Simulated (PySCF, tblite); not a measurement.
# C2H6ClNS, a cluster of ions as drawn: infrared bands, NMR shifts, interaction energy and core binding energies, part 3 of 4

tblite 0.8.0 and PySCF 2.14.0. Atoms count from 0, parts from 1.

## (7) Counterpoise and decomposition: TPSS-D3(BJ)/def2-TZVP

What the job is given:

```
{"job": {"kind": "inter", "xc": "TPSS", "basis": "def2-TZVP", "disp": "d3bj"}, "charge": 0, "multiplicity": 1, "parts": [{"atoms": "0-5", "charge": -1, "multiplicity": 1}, {"atoms": "6-10", "charge": 1, "multiplicity": 1}]}
C     -0.667283    -0.367157     0.152583
C      0.253703     0.416810    -0.388779
S      1.600290    -0.206481    -1.329931
Cl     0.165325     2.137793    -0.197762
H     -1.488250     0.028054     0.722389
H     -0.604669    -1.432907     0.028967
N      2.922734     2.563379    -1.916612
H      2.431817     3.001791    -2.685804
H      2.197817     0.998283    -1.587866
H      3.905419     2.505537    -2.151510
H      2.819746     3.149300    -1.097365
```

With the program's defaults for keys left out, this is: TPSS-D3(BJ)/def2-TZVP interaction energy, counterpoise and uncorrected, gas phase.

What it wrote:

```text
part 1, own basis, geometry of the cluster
coarse grid: 27936 points
cycle   1  E = -935.8550285516  dE =  3.389e-01  |g| = 5.160e-01  |ddm| = 2.137e+00
cycle   2  E = -935.7820429781  dE =  7.299e-02  |g| = 7.300e-01  |ddm| = 2.312e+00
cycle   3  E = -935.9395659378  dE = -1.575e-01  |g| = 1.245e-01  |ddm| = 1.410e+00
cycle   4  E = -935.9429516025  dE = -3.386e-03  |g| = 6.300e-02  |ddm| = 2.489e-01
cycle   5  E = -935.9437843886  dE = -8.328e-04  |g| = 3.466e-02  |ddm| = 9.034e-02
cycle   6  E = -935.9441128802  dE = -3.285e-04  |g| = 2.303e-03  |ddm| = 2.980e-02
cycle   7  E = -935.9441131068  dE = -2.266e-07  |g| = 1.701e-03  |ddm| = 5.989e-03
final grid: 56656 points
cycle   8  E = -935.9441516318  dE =  2.946e-06  |g| = 3.605e-03  |ddm| = 7.339e-03
cycle   9  E = -935.9441322970  dE =  1.933e-05  |g| = 8.858e-03  |ddm| = 1.406e-02
cycle  10  E = -935.9441553008  dE = -2.300e-05  |g| = 5.707e-04  |ddm| = 9.509e-03
cycle  11  E = -935.9441553936  dE = -9.281e-08  |g| = 4.891e-05  |ddm| = 9.256e-04
cycle  12  E = -935.9441553942  dE = -5.832e-10  |g| = 1.505e-05  |ddm| = 5.421e-05
converged SCF energy = -935.9441553942

part 2, own basis, geometry of the cluster
coarse grid: 15008 points
cycle   1  E = -56.7931749199  dE =  1.631e-01  |g| = 2.106e-01  |ddm| = 1.157e+00
cycle   2  E = -56.7251407593  dE =  6.803e-02  |g| = 5.320e-01  |ddm| = 4.601e-01
cycle   3  E = -56.8105814408  dE = -8.544e-02  |g| = 2.706e-02  |ddm| = 3.067e-01
cycle   4  E = -56.8106795308  dE = -9.809e-05  |g| = 1.173e-02  |ddm| = 2.163e-02
cycle   5  E = -56.8107534212  dE = -7.389e-05  |g| = 1.270e-03  |ddm| = 1.194e-02
cycle   6  E = -56.8107537425  dE = -3.213e-07  |g| = 4.128e-04  |ddm| = 5.437e-04
final grid: 32480 points
cycle   7  E = -56.8107510391  dE =  2.524e-07  |g| = 1.033e-03  |ddm| = 9.606e-04
cycle   8  E = -56.8107492101  dE =  1.829e-06  |g| = 2.819e-03  |ddm| = 2.108e-03
cycle   9  E = -56.8107513562  dE = -2.146e-06  |g| = 7.974e-05  |ddm| = 1.439e-03
cycle  10  E = -56.8107513591  dE = -2.878e-09  |g| = 5.125e-06  |ddm| = 7.210e-05
cycle  11  E = -56.8107513591  dE = -1.019e-11  |g| = 1.933e-07  |ddm| = 3.823e-06
converged SCF energy = -56.8107513591

part 1, own basis, relaxed alone
coarse grid: 27936 points
cycle   1  E = -935.8707074352  dE =  3.179e-01  |g| = 4.958e-01  |ddm| = 2.128e+00
cycle   2  E = -935.8289560739  dE =  4.175e-02  |g| = 6.503e-01  |ddm| = 2.108e+00
cycle   3  E = -935.9478107572  dE = -1.189e-01  |g| = 1.084e-01  |ddm| = 1.138e+00
cycle   4  E = -935.9504953455  dE = -2.685e-03  |g| = 5.648e-02  |ddm| = 1.940e-01
cycle   5  E = -935.9511581462  dE = -6.628e-04  |g| = 2.307e-02  |ddm| = 7.031e-02
cycle   6  E = -935.9513268386  dE = -1.687e-04  |g| = 4.714e-03  |ddm| = 3.494e-02
cycle   7  E = -935.9513345478  dE = -7.709e-06  |g| = 9.604e-04  |ddm| = 7.535e-03
final grid: 56656 points
cycle   8  E = -935.9513582982  dE =  3.187e-07  |g| = 1.389e-03  |ddm| = 4.225e-03
cycle   9  E = -935.9513561935  dE =  2.105e-06  |g| = 2.853e-03  |ddm| = 5.424e-03
cycle  10  E = -935.9513588092  dE = -2.616e-06  |g| = 5.998e-04  |ddm| = 3.667e-03
cycle  11  E = -935.9513589137  dE = -1.045e-07  |g| = 3.321e-05  |ddm| = 8.528e-04
cycle  12  E = -935.9513589141  dE = -3.415e-10  |g| = 7.787e-06  |ddm| = 4.579e-05
converged SCF energy = -935.9513589141

part 2, own basis, relaxed alone
coarse grid: 15008 points
cycle   1  E = -56.9239777867  dE =  2.021e-01  |g| = 1.460e-01  |ddm| = 1.167e+00
cycle   2  E = -56.9267131406  dE = -2.735e-03  |g| = 1.052e-01  |ddm| = 1.288e-01
cycle   3  E = -56.9282726904  dE = -1.560e-03  |g| = 4.706e-02  |ddm| = 5.748e-02
cycle   4  E = -56.9287156672  dE = -4.430e-04  |g| = 1.897e-03  |ddm| = 2.095e-02
cycle   5  E = -56.9287164168  dE = -7.496e-07  |g| = 1.886e-05  |ddm| = 8.114e-04
final grid: 32480 points
cycle   6  E = -56.9287223118  dE = -3.167e-09  |g| = 1.181e-04  |ddm| = 3.008e-04
cycle   7  E = -56.9287223089  dE =  2.915e-09  |g| = 1.691e-04  |ddm| = 1.102e-04
cycle   8  E = -56.9287223144  dE = -5.443e-09  |g| = 2.746e-06  |ddm| = 6.706e-05
cycle   9  E = -56.9287223144  dE = -1.393e-12  |g| = 3.919e-07  |ddm| = 1.358e-06
converged SCF energy = -56.9287223144

cluster
final grid: 89136 points
cycle   1  E = -992.9372924858  dE = -1.214e-01  |g| = 6.549e-01  |ddm| = 2.099e+00
cycle   2  E = -992.6598735474  dE =  2.774e-01  |g| = 1.152e+00  |ddm| = 2.040e+00
cycle   3  E = -993.0732551619  dE = -4.134e-01  |g| = 2.209e-01  |ddm| = 1.274e+00
cycle   4  E = -993.0841321663  dE = -1.088e-02  |g| = 9.923e-02  |ddm| = 2.744e-01
cycle   5  E = -993.0864006250  dE = -2.268e-03  |g| = 5.089e-02  |ddm| = 1.046e-01
cycle   6  E = -993.0870131816  dE = -6.126e-04  |g| = 7.790e-03  |ddm| = 3.518e-02
cycle   7  E = -993.0870276482  dE = -1.447e-05  |g| = 3.146e-03  |ddm| = 9.031e-03
cycle   8  E = -993.0870299803  dE = -2.332e-06  |g| = 7.917e-04  |ddm| = 2.831e-03
cycle   9  E = -993.0870301183  dE = -1.380e-07  |g| = 1.743e-04  |ddm| = 6.446e-04
cycle  10  E = -993.0870301250  dE = -6.707e-09  |g| = 5.090e-05  |ddm| = 1.889e-04
cycle  11  E = -993.0870301255  dE = -4.507e-10  |g| = 2.405e-05  |ddm| = 7.108e-05
converged SCF energy = -993.0870301255

part 1 in the basis of the cluster
final grid: 89136 points
cycle   1  E = -935.9455057571  dE = -1.355e-03  |g| = 6.948e-03  |ddm| = 4.170e-01
cycle   2  E = -935.9454974269  dE =  8.330e-06  |g| = 9.665e-03  |ddm| = 2.878e-02
cycle   3  E = -935.9455248221  dE = -2.740e-05  |g| = 2.189e-03  |ddm| = 1.493e-02
cycle   4  E = -935.9455258375  dE = -1.015e-06  |g| = 1.245e-03  |ddm| = 3.678e-03
cycle   5  E = -935.9455262438  dE = -4.063e-07  |g| = 4.755e-04  |ddm| = 1.482e-03
cycle   6  E = -935.9455263024  dE = -5.859e-08  |g| = 6.339e-05  |ddm| = 5.253e-04
cycle   7  E = -935.9455263037  dE = -1.337e-09  |g| = 1.153e-05  |ddm| = 9.559e-05
cycle   8  E = -935.9455263038  dE = -3.752e-11  |g| = 2.906e-06  |ddm| = 1.807e-05
converged SCF energy = -935.9455263038

part 2 in the basis of the cluster
final grid: 89136 points
cycle   1  E = -56.8108895448  dE = -1.569e-04  |g| = 1.132e-03  |ddm| = 1.084e-01
cycle   2  E = -56.8108897755  dE = -2.307e-07  |g| = 4.307e-04  |ddm| = 3.221e-03
cycle   3  E = -56.8108896796  dE =  9.594e-08  |g| = 7.532e-04  |ddm| = 9.959e-04
cycle   4  E = -56.8108898469  dE = -1.673e-07  |g| = 1.232e-04  |ddm| = 4.433e-04
cycle   5  E = -56.8108898505  dE = -3.654e-09  |g| = 1.007e-05  |ddm| = 7.719e-05
cycle   6  E = -56.8108898506  dE = -3.507e-11  |g| = 1.975e-06  |ddm| = 9.778e-06
converged SCF energy = -56.8108898506

Interaction energy (kcal/mol)
  counterpoise     -209.696
  uncorrected      -210.657
  dispersion part    -2.232
  deformation        78.410
  binding          -131.285

Decomposition of the uncorrected value (kcal/mol)
  electrostatic    -132.884
  Pauli              94.591
  orbital          -170.132
  dispersion         -2.232

Charge of each part in the cluster: -0.548 0.548
```

It took 3.6 min on 1 thread of Intel Xeon at 2.50GHz, shared host; peak memory 0.72 GiB.

In short: -209.7 kcal/mol with counterpoise, basis-set superposition error 0.96.

At this geometry H8 has moved to S2 of another part (1.37 Å), so this energy is mostly that of cutting a chemical bond between strained fragments, not an intermolecular interaction.

## (8) Shielding tensors: B97-D/pcSseg-0

Same as in step 7 but for these lines:

```diff
@@ -1,2 +1,2 @@
-{"job": {"kind": "inter", "xc": "TPSS", "basis": "def2-TZVP", "disp": "d3bj"}, "charge": 0, "multiplicity": 1, "parts": [{"atoms": "0-5", "charge": -1, "multiplicity": 1}, {"atoms": "6-10", "charge": 1, "multiplicity": 1}]}
+{"job": {"kind": "nmr", "xc": "B97-D", "basis": "pcSseg-0", "pop": false, "scf": {"conv": 1e-07}}, "charge": 0, "multiplicity": 1, "parts": [{"atoms": "0-5", "charge": -1, "multiplicity": 1}, {"atoms": "6-10", "charge": 1, "multiplicity": 1}]}
 C     -0.667283    -0.367157     0.152583
```

Method: GIAO B97-D/pcSseg-0 NMR shielding, non-relativistic, gas phase.

What it wrote:

```text
final grid: 89136 points
cycle   1  E = -991.5327106515  dE =  2.743e-01  |g| = 4.918e-01  |ddm| = 3.369e+00
cycle   2  E = -991.3745291475  dE =  1.582e-01  |g| = 9.134e-01  |ddm| = 1.586e+00
cycle   3  E = -991.5827842552  dE = -2.083e-01  |g| = 1.827e-01  |ddm| = 1.190e+00
cycle   4  E = -991.5925897907  dE = -9.806e-03  |g| = 4.756e-02  |ddm| = 2.975e-01
cycle   5  E = -991.5930780085  dE = -4.882e-04  |g| = 1.920e-02  |ddm| = 7.659e-02
cycle   6  E = -991.5931671692  dE = -8.916e-05  |g| = 2.802e-03  |ddm| = 2.588e-02
cycle   7  E = -991.5931691854  dE = -2.016e-06  |g| = 9.942e-04  |ddm| = 6.319e-03
cycle   8  E = -991.5931694711  dE = -2.857e-07  |g| = 1.983e-04  |ddm| = 1.647e-03
cycle   9  E = -991.5931694802  dE = -9.035e-09  |g| = 7.540e-05  |ddm| = 4.003e-04
converged SCF energy = -991.5931694802

GIAO shielding tensors (ppm)
atom      isotropic    diamagn.    paramagn.     s11        s22        s33       span
  0 C       80.778     255.691    -174.913    -15.314    111.294    146.354    161.668
  1 C       38.454     271.118    -232.664    -58.493     74.342     99.514    158.006
  2 S      519.602    1055.354    -535.752    332.561    446.594    779.650    447.088
  3 Cl     684.548    1147.878    -463.329    514.251    562.241    977.153    462.902
  4 H       28.263      31.118      -2.855     24.438     26.567     33.784      9.345
  5 H       28.333      31.250      -2.917     25.665     26.144     33.189      7.524
  6 N      227.945     312.190     -84.246    218.510    227.842    237.483     18.973
  7 H       32.282      29.127       3.155     27.142     29.635     40.069     12.927
  8 H       23.844      26.069      -2.225     11.390     18.902     41.241     29.851
  9 H       32.376      28.106       4.270     27.356     27.620     42.151     14.795
 10 H       32.201      29.687       2.513     26.509     30.911     39.182     12.673

== part 1 alone, relaxed ==
final grid: 56656 points
cycle   1  E = -934.6089933508  dE =  2.340e-01  |g| = 4.702e-01  |ddm| = 2.961e+00
cycle   2  E = -934.5026422392  dE =  1.064e-01  |g| = 7.640e-01  |ddm| = 2.040e+00
cycle   3  E = -934.6571801620  dE = -1.545e-01  |g| = 2.322e-01  |ddm| = 1.633e+00
cycle   4  E = -934.6732519998  dE = -1.607e-02  |g| = 4.634e-02  |ddm| = 4.480e-01
cycle   5  E = -934.6734058707  dE = -1.539e-04  |g| = 3.970e-02  |ddm| = 1.268e-01
cycle   6  E = -934.6738964858  dE = -4.906e-04  |g| = 8.217e-03  |ddm| = 7.086e-02
cycle   7  E = -934.6739217139  dE = -2.523e-05  |g| = 1.273e-03  |ddm| = 1.505e-02
cycle   8  E = -934.6739224190  dE = -7.051e-07  |g| = 1.385e-04  |ddm| = 3.141e-03
cycle   9  E = -934.6739224270  dE = -8.053e-09  |g| = 1.820e-05  |ddm| = 3.828e-04
converged SCF energy = -934.6739224270

GIAO shielding tensors (ppm)
atom      isotropic    diamagn.    paramagn.     s11        s22        s33       span
  0 C      104.910     255.347    -150.437     31.730    128.577    154.423    122.694
  1 C       14.008     268.737    -254.729    -91.234     35.801     97.457    188.691
  2 S      444.932    1056.288    -611.356    364.841    464.554    505.402    140.561
  3 Cl     619.055    1147.149    -528.094    375.672    431.101   1050.393    674.720
  4 H       29.648      31.994      -2.346     26.245     26.433     36.267     10.023
  5 H       30.286      32.067      -1.781     27.318     28.674     34.866      7.548

== part 2 alone, relaxed ==
final grid: 32480 points
cycle   1  E = -56.7262363293  dE =  2.000e-01  |g| = 7.109e-02  |ddm| = 1.509e+00
cycle   2  E = -56.7283159267  dE = -2.080e-03  |g| = 1.379e-02  |ddm| = 1.467e-01
cycle   3  E = -56.7282926087  dE =  2.332e-05  |g| = 1.869e-02  |ddm| = 2.227e-02
cycle   4  E = -56.7283610977  dE = -6.849e-05  |g| = 2.515e-04  |ddm| = 1.095e-02
cycle   5  E = -56.7283611105  dE = -1.287e-08  |g| = 1.152e-05  |ddm| = 1.585e-04
converged SCF energy = -56.7283611105

GIAO shielding tensors (ppm)
atom      isotropic    diamagn.    paramagn.     s11        s22        s33       span
  0 N      233.687     320.416     -86.730    233.679    233.690    233.692      0.013
  1 H       28.169      26.515       1.654     23.621     23.622     37.263     13.642
  2 H       28.168      26.514       1.654     23.621     23.622     37.262     13.641
  3 H       28.167      26.513       1.654     23.619     23.620     37.260     13.641
  4 H       28.166      26.512       1.654     23.619     23.619     37.259     13.641
```

Wall time 24 s (1 thread of Intel Xeon at 2.50GHz, shared host); peak memory 0.69 GiB.

In short: σ C1 38.5, C0 80.8, S2 520, Cl3 685, H8 23.84, H4 28.26 ppm.

## (9) Interaction energy: r2SCAN-D4/def2-TZVP

Same as in step 8 but for these lines:

```diff
@@ -1,2 +1,2 @@
-{"job": {"kind": "nmr", "xc": "B97-D", "basis": "pcSseg-0", "pop": false, "scf": {"conv": 1e-07}}, "charge": 0, "multiplicity": 1, "parts": [{"atoms": "0-5", "charge": -1, "multiplicity": 1}, {"atoms": "6-10", "charge": 1, "multiplicity": 1}]}
+{"job": {"kind": "inter", "xc": "r2SCAN", "basis": "def2-TZVP", "disp": "d4"}, "charge": 0, "multiplicity": 1, "parts": [{"atoms": "0-5", "charge": -1, "multiplicity": 1}, {"atoms": "6-10", "charge": 1, "multiplicity": 1}]}
 C     -0.667283    -0.367157     0.152583
```

Method: r2SCAN-D4/def2-TZVP interaction energy, counterpoise and uncorrected, gas phase.

What it wrote:

```text
part 1, own basis, geometry of the cluster
coarse grid: 27936 points
cycle   1  E = -935.7012518492  dE =  3.339e-01  |g| = 4.896e-01  |ddm| = 2.121e+00
cycle   2  E = -935.6583583454  dE =  4.289e-02  |g| = 6.448e-01  |ddm| = 1.868e+00
cycle   3  E = -935.7782070717  dE = -1.198e-01  |g| = 1.111e-01  |ddm| = 1.013e+00
cycle   4  E = -935.7810396183  dE = -2.833e-03  |g| = 5.069e-02  |ddm| = 1.905e-01
cycle   5  E = -935.7815569119  dE = -5.173e-04  |g| = 2.880e-02  |ddm| = 7.392e-02
cycle   6  E = -935.7817748895  dE = -2.180e-04  |g| = 2.093e-03  |ddm| = 2.229e-02
cycle   7  E = -935.7817752606  dE = -3.711e-07  |g| = 1.437e-03  |ddm| = 4.120e-03
final grid: 56656 points
cycle   8  E = -935.7832088308  dE = -1.391e-06  |g| = 2.926e-03  |ddm| = 8.020e-03
cycle   9  E = -935.7832019688  dE =  6.862e-06  |g| = 5.467e-03  |ddm| = 8.356e-03
cycle  10  E = -935.7832105060  dE = -8.537e-06  |g| = 1.019e-03  |ddm| = 6.375e-03
cycle  11  E = -935.7832107859  dE = -2.799e-07  |g| = 1.258e-04  |ddm| = 1.183e-03
cycle  12  E = -935.7832107900  dE = -4.097e-09  |g| = 4.858e-05  |ddm| = 1.648e-04
cycle  13  E = -935.7832107906  dE = -5.989e-10  |g| = 1.192e-05  |ddm| = 4.599e-05
converged SCF energy = -935.7832107906

part 2, own basis, geometry of the cluster
coarse grid: 15008 points
cycle   1  E = -56.7476693567  dE =  1.576e-01  |g| = 1.920e-01  |ddm| = 1.154e+00
cycle   2  E = -56.7004503315  dE =  4.722e-02  |g| = 4.549e-01  |ddm| = 4.192e-01
cycle   3  E = -56.7630632535  dE = -6.261e-02  |g| = 2.637e-02  |ddm| = 2.642e-01
cycle   4  E = -56.7631461704  dE = -8.292e-05  |g| = 1.189e-02  |ddm| = 1.833e-02
cycle   5  E = -56.7632171175  dE = -7.095e-05  |g| = 7.915e-04  |ddm| = 1.140e-02
cycle   6  E = -56.7632172239  dE = -1.064e-07  |g| = 3.421e-04  |ddm| = 7.210e-04
final grid: 32480 points
cycle   7  E = -56.7635873442  dE =  3.071e-07  |g| = 1.824e-03  |ddm| = 2.196e-03
cycle   8  E = -56.7635829779  dE =  4.366e-06  |g| = 4.448e-03  |ddm| = 3.304e-03
cycle   9  E = -56.7635882304  dE = -5.252e-06  |g| = 2.167e-05  |ddm| = 2.325e-03
cycle  10  E = -56.7635882304  dE = -6.418e-11  |g| = 1.282e-05  |ddm| = 2.281e-05
converged SCF energy = -56.7635882304

part 1, own basis, relaxed alone
coarse grid: 27936 points
cycle   1  E = -935.7169950400  dE =  3.122e-01  |g| = 4.683e-01  |ddm| = 2.115e+00
cycle   2  E = -935.6972939221  dE =  1.970e-02  |g| = 5.710e-01  |ddm| = 1.703e+00
cycle   3  E = -935.7863337343  dE = -8.904e-02  |g| = 9.783e-02  |ddm| = 8.016e-01
cycle   4  E = -935.7886790619  dE = -2.345e-03  |g| = 4.337e-02  |ddm| = 1.531e-01
cycle   5  E = -935.7890481004  dE = -3.690e-04  |g| = 2.038e-02  |ddm| = 6.388e-02
cycle   6  E = -935.7891827959  dE = -1.347e-04  |g| = 3.698e-03  |ddm| = 2.871e-02
cycle   7  E = -935.7891870478  dE = -4.252e-06  |g| = 9.741e-04  |ddm| = 5.878e-03
final grid: 56656 points
cycle   8  E = -935.7906330354  dE = -1.608e-06  |g| = 2.779e-03  |ddm| = 7.233e-03
cycle   9  E = -935.7906281141  dE =  4.921e-06  |g| = 4.749e-03  |ddm| = 7.243e-03
cycle  10  E = -935.7906342167  dE = -6.103e-06  |g| = 1.172e-03  |ddm| = 5.488e-03
cycle  11  E = -935.7906346209  dE = -4.042e-07  |g| = 1.576e-04  |ddm| = 1.285e-03
cycle  12  E = -935.7906346269  dE = -6.020e-09  |g| = 6.783e-05  |ddm| = 2.483e-04
cycle  13  E = -935.7906346283  dE = -1.318e-09  |g| = 1.808e-05  |ddm| = 8.341e-05
cycle  14  E = -935.7906346283  dE = -8.413e-11  |g| = 5.855e-06  |ddm| = 2.032e-05
converged SCF energy = -935.7906346283

part 2, own basis, relaxed alone
coarse grid: 15008 points
cycle   1  E = -56.8813718210  dE =  2.033e-01  |g| = 1.230e-01  |ddm| = 1.163e+00
cycle   2  E = -56.8845762833  dE = -3.204e-03  |g| = 6.724e-02  |ddm| = 1.460e-01
cycle   3  E = -56.8850988942  dE = -5.226e-04  |g| = 4.063e-02  |ddm| = 4.244e-02
cycle   4  E = -56.8854168035  dE = -3.179e-04  |g| = 9.719e-04  |ddm| = 1.696e-02
cycle   5  E = -56.8854170197  dE = -2.162e-07  |g| = 1.093e-04  |ddm| = 1.066e-03
final grid: 32480 points
cycle   6  E = -56.8858165994  dE = -3.991e-07  |g| = 3.873e-04  |ddm| = 1.677e-03
cycle   7  E = -56.8858165793  dE =  2.014e-08  |g| = 4.762e-04  |ddm| = 3.032e-04
cycle   8  E = -56.8858166218  dE = -4.250e-08  |g| = 3.152e-05  |ddm| = 1.974e-04
cycle   9  E = -56.8858166220  dE = -1.945e-10  |g| = 4.448e-07  |ddm| = 1.226e-05
converged SCF energy = -56.8858166220

cluster
final grid: 89136 points
cycle   1  E = -992.7449315731  dE = -1.327e-01  |g| = 6.306e-01  |ddm| = 2.015e+00
cycle   2  E = -992.5249202174  dE =  2.200e-01  |g| = 1.057e+00  |ddm| = 1.850e+00
cycle   3  E = -992.8723949321  dE = -3.475e-01  |g| = 1.989e-01  |ddm| = 1.140e+00
cycle   4  E = -992.8816586985  dE = -9.264e-03  |g| = 8.216e-02  |ddm| = 2.410e-01
cycle   5  E = -992.8832460803  dE = -1.587e-03  |g| = 4.026e-02  |ddm| = 8.667e-02
cycle   6  E = -992.8836272114  dE = -3.811e-04  |g| = 6.590e-03  |ddm| = 2.788e-02
cycle   7  E = -992.8836372431  dE = -1.003e-05  |g| = 2.570e-03  |ddm| = 7.202e-03
cycle   8  E = -992.8836388020  dE = -1.559e-06  |g| = 6.352e-04  |ddm| = 2.177e-03
cycle   9  E = -992.8836388936  dE = -9.165e-08  |g| = 1.322e-04  |ddm| = 5.210e-04
cycle  10  E = -992.8836388977  dE = -4.084e-09  |g| = 3.481e-05  |ddm| = 1.538e-04
cycle  11  E = -992.8836388979  dE = -1.814e-10  |g| = 1.881e-05  |ddm| = 4.922e-05
converged SCF energy = -992.8836388979

part 1 in the basis of the cluster
final grid: 89136 points
cycle   1  E = -935.7844496560  dE = -1.243e-03  |g| = 6.685e-03  |ddm| = 4.524e-01
cycle   2  E = -935.7844630092  dE = -1.335e-05  |g| = 6.631e-03  |ddm| = 2.986e-02
cycle   3  E = -935.7844750162  dE = -1.201e-05  |g| = 2.576e-03  |ddm| = 1.117e-02
cycle   4  E = -935.7844763055  dE = -1.289e-06  |g| = 1.811e-03  |ddm| = 4.973e-03
cycle   5  E = -935.7844772570  dE = -9.515e-07  |g| = 5.053e-04  |ddm| = 2.058e-03
cycle   6  E = -935.7844773224  dE = -6.535e-08  |g| = 7.399e-05  |ddm| = 5.576e-04
cycle   7  E = -935.7844773241  dE = -1.698e-09  |g| = 1.492e-05  |ddm| = 1.163e-04
cycle   8  E = -935.7844773242  dE = -6.185e-11  |g| = 5.592e-06  |ddm| = 2.640e-05
converged SCF energy = -935.7844773242

part 2 in the basis of the cluster
final grid: 89136 points
cycle   1  E = -56.7636918409  dE = -1.234e-04  |g| = 3.117e-03  |ddm| = 9.703e-02
cycle   2  E = -56.7636939478  dE = -2.107e-06  |g| = 6.039e-04  |ddm| = 7.744e-03
cycle   3  E = -56.7636939188  dE =  2.900e-08  |g| = 6.079e-04  |ddm| = 1.477e-03
cycle   4  E = -56.7636940269  dE = -1.081e-07  |g| = 3.018e-04  |ddm| = 5.595e-04
cycle   5  E = -56.7636940471  dE = -2.022e-08  |g| = 2.037e-05  |ddm| = 1.285e-04
cycle   6  E = -56.7636940473  dE = -1.725e-10  |g| = 5.978e-06  |ddm| = 2.670e-05
converged SCF energy = -56.7636940473

Interaction energy (kcal/mol)
  counterpoise     -210.986
  uncorrected      -211.862
  dispersion part    -0.477
  deformation        81.346
  binding          -129.640

Decomposition of the uncorrected value (kcal/mol)
  electrostatic    -132.779
  Pauli              91.710
  orbital          -170.316
  dispersion         -0.477

Charge of each part in the cluster: -0.561 0.561
```

Run time: 3.2 min. Hardware: 1 thread of Intel Xeon at 2.50GHz, shared host; peak memory 0.72 GiB.

In short: -211.0 kcal/mol with counterpoise, basis-set superposition error 0.88.

At this geometry H8 has moved to S2 of another part (1.37 Å), so this energy is mostly that of cutting a chemical bond between strained fragments, not an intermolecular interaction.

(Part 3 of 4 ends here.)
